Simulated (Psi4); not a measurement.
# SVWN5/def2-TZVP run of BNH6 (SMILES [BH3-][NH3+])

Aim: the vertical singlet–triplet gap of BNH6 at SVWN5/def2-TZVP, from 2 runs. Input form: a Python script.

The results are computed with Psi4 1.11.

5 further runs of the same task are left out: 4 that didn't finish, 1 set aside as unsound or not needed.

## Step 1: Starting point

BNH6: 8 atoms, total charge 0, spin state singlet. SMILES: `[BH3-][NH3+]`. Geometry: relaxed at PBE0-D4/def2-TZVP.

Bond lengths: B1–N2 1.639 Å, B1–H3 1.212 Å, B1–H4 1.212 Å, B1–H5 1.212 Å, N2–H6 1.015 Å, N2–H7 1.015 Å, N2–H8 1.015 Å. Some angles: B1–N2–H6 110.9°, B1–N2–H7 110.9°, B1–N2–H8 110.9°, N2–B1–H3 105.3°, N2–B1–H4 105.3°, N2–B1–H5 105.3°, H6–N2–H7 108.0°, H6–N2–H8 108.0°, H7–N2–H8 108.0°, H3–B1–H4 113.3°.

## Step 2: A single-point energy at SVWN5/def2-TZVP

Input file calc.py:

```python
import psi4

psi4.set_memory(1600000000)
psi4.set_num_threads(1)
psi4.set_output_file('psi4.out', False)

molecule = psi4.geometry("""
0 1
B     -0.191300     0.250800    -0.775400
N      0.206500    -0.255100     0.731700
H     -0.078200    -0.728400    -1.481000
H     -1.332600     0.649700    -0.687200
H      0.604400     1.126600    -1.038400
H      0.140800     0.507000     1.398700
H      1.156600    -0.611300     0.755300
H     -0.414000    -0.996500     1.040500
units angstrom
symmetry c1
no_reorient
no_com
""")

options = {'basis': 'def2-TZVP', 'puream': True, 'e_convergence': 1e-09, 'd_convergence': 1e-08, 'scf_type': 'pk', 'dft_radial_points': 99, 'dft_spherical_points': 590}
psi4.set_options(options)

e = psi4.energy("scf", dft_functional={"name": "SVWN5", "x_functionals": {"LDA_X": {}}, "c_functionals": {"LDA_C_VWN": {}}})
print('E =', round(e, 9))
```

The run is started by

```sh
$ python calc.py
```

psi4.out:

```text
[...]
  Running in c1 symmetry.
[...]
  Nuclear repulsion =   40.754562783001901
[...]
  Multiplicity = 1
[...]
  Nalpha       = 9
  Nbeta        = 9
[...]
    Number of basis functions: 98
[...]
   @RKS iter   1:   -81.97860957153820   -3.08626e-02   9.89666e-03 DIIS/ADIIS
[...]
   @RKS iter  10:   -82.44983167430354   -9.67759e-12   4.93660e-09 DIIS
[...]
    Orbital Energies [Eh]
    ---------------------
    Doubly Occupied:
       1A    -13.936173     2A     -6.351231     3A     -0.870525
       4A     -0.505392     5A     -0.505364     6A     -0.463811
       7A     -0.315221     8A     -0.236520     9A     -0.236508
[...]
  @RKS Final Energy:   -82.44983167430354
   => Energetics <=
    Nuclear Repulsion Energy =             40.7545627830019015
    One-Electron Energy =                -191.1095121989945369
    Two-Electron Energy =                  80.2534886800830236
    DFT Exchange-Correlation Energy =     -12.3483709383939484
    Empirical Dispersion Energy =           0.0000000000000000
    VV10 Nonlocal Energy =                  0.0000000000000000
    Total Energy =                        -82.4498316743035389
[...]
 Multipole Moments:
 ------------------------------------------------------------------------------------
     Multipole            Electronic (a.u.)      Nuclear  (a.u.)        Total (a.u.)
 ------------------------------------------------------------------------------------
 L = 1.  Multiply by 2.5417464519 to convert [e a0] to [Debye]
 Dipole X            :         -0.5482390            1.0695850            0.5213459
 Dipole Y            :          0.4418304           -1.1047339           -0.6629035
 Dipole Z            :         -0.3547966            2.3296544            1.9748577
 Magnitude           :                                                    2.1473951
[...]
```

Standard output:

```text
E = -82.449831674
```

It took 13 s on 1 thread of AMD EPYC 7R43 (Zen 3), shared host; peak memory 0.71 GiB.

## Step 3: The triplet at the same level

Input file bh6n.xyz:

```xyz
8
BH6N
B     -0.191300     0.250800    -0.775400
N      0.206500    -0.255100     0.731700
H     -0.078200    -0.728400    -1.481000
H     -1.332600     0.649700    -0.687200
H      0.604400     1.126600    -1.038400
H      0.140800     0.507000     1.398700
H      1.156600    -0.611300     0.755300
H     -0.414000    -0.996500     1.040500
```

Input file run.py:

```python
import psi4

psi4.set_memory(1600000000)
psi4.set_num_threads(1)
psi4.core.set_output_file('output.dat', False)

with open('bh6n.xyz') as f:
    atoms = ''.join(f.readlines()[2:])
geom = psi4.geometry('0 3\n' + atoms + 'symmetry c1')

psi4.set_options({
    'basis': 'def2-TZVP',
    'reference': 'uks',
    'puream': True,
    'e_convergence': 1e-09,
    'd_convergence': 1e-06,
    'scf_type': 'pk',
    'dft_radial_points': 99,
    'dft_spherical_points': 590,
    'maxiter': 100,
    'soscf': True,
    'soscf_start_convergence': 0.001,
})

E, wfn = psi4.energy("scf", dft_functional={"name": "SVWN5", "x_functionals": {"LDA_X": {}}, "c_functionals": {"LDA_C_VWN": {}}}, molecule=geom, return_wfn=True)
psi4.oeprop(wfn, "MAYER_INDICES", "DIPOLE", "LOWDIN_CHARGES", title="SCF")
print(f'scf energy: {E:.10f} Eh')
```

The run is started by

```sh
$ python run.py
```

output.dat:

```text
[...]
  Running in c1 symmetry.
[...]
  Nuclear repulsion =   40.754562783001887
[...]
  Multiplicity = 3
[...]
  Nalpha       = 10
  Nbeta        = 8
[...]
    Number of basis functions: 98
[...]
   @UKS iter   1:   -81.61765462172926    3.30092e-01   1.08106e-02 DIIS/ADIIS
[...]
   @UKS iter  31:   -82.21121934817116   -6.95280e-10   2.22014e-07 SOKS, nmicro=conv
[...]
   @S^2 Observed:                2.003177592E+00
[...]
    Orbital Energies [Eh]
    ---------------------
    Alpha Occupied:
       1A    -13.922738     2A     -6.473104     3A     -0.867751
       4A     -0.548399     5A     -0.507598     6A     -0.498370
       7A     -0.394526     8A     -0.386872     9A     -0.321639
      10A     -0.056454
    Alpha Virtual:
      11A      0.013138    12A      0.014495    13A      0.022814
      14A      0.046096    15A      0.068361    16A      0.078646
      17A      0.086900    18A      0.097107    19A      0.138925
      20A      0.196295    21A      0.207275    22A      0.219594
      23A      0.281219    24A      0.351206    25A      0.363858
[...]
  @UKS Final Energy:   -82.21121934817116
   => Energetics <=
    Nuclear Repulsion Energy =             40.7545627830018873
    One-Electron Energy =                -190.1544860887415780
    Two-Electron Energy =                  79.4204178065379551
    DFT Exchange-Correlation Energy =     -12.2317138489694219
    Empirical Dispersion Energy =           0.0000000000000000
    VV10 Nonlocal Energy =                  0.0000000000000000
    Total Energy =                        -82.2112193481711557
[...]
 Multipole Moments:
 ------------------------------------------------------------------------------------
     Multipole            Electronic (a.u.)      Nuclear  (a.u.)        Total (a.u.)
 ------------------------------------------------------------------------------------
 L = 1.  Multiply by 2.5417464519 to convert [e a0] to [Debye]
 Dipole X            :         -1.2907860            0.1242860           -1.1665000
 Dipole Y            :          0.5647739           -0.1581129            0.4066610
 Dipole Z            :         -0.3788405            0.4708985            0.0920580
 Magnitude           :                                                    1.2387776
[...]
```

Standard output:

```text
scf energy: -82.2112193482 Eh
```

It took 3.7 min on 1 thread of AMD EPYC 7R43 (Zen 3), shared host; peak memory 0.71 GiB.

## Step 4: Outcome

Level: SVWN5/def2-TZVP.

```
                                        quantity         value
                           singlet: total energy  -82.44983 Eh
                          singlet: dipole moment        5.46 D
                            singlet: HOMO energy      -6.44 eV
                            singlet: LUMO energy      -0.93 eV
                          singlet: HOMO–LUMO gap       5.51 eV
                           triplet: total energy  -82.21122 Eh
                          triplet: dipole moment        3.15 D
     triplet: HOMO energy (highest over α and β)      -1.54 eV
                                   triplet: ⟨S²⟩         2.003
vertical energy of the triplet above the singlet      6.493 eV
```

At this shape the triplet lies 6.49 eV (626 kJ/mol) above the singlet.
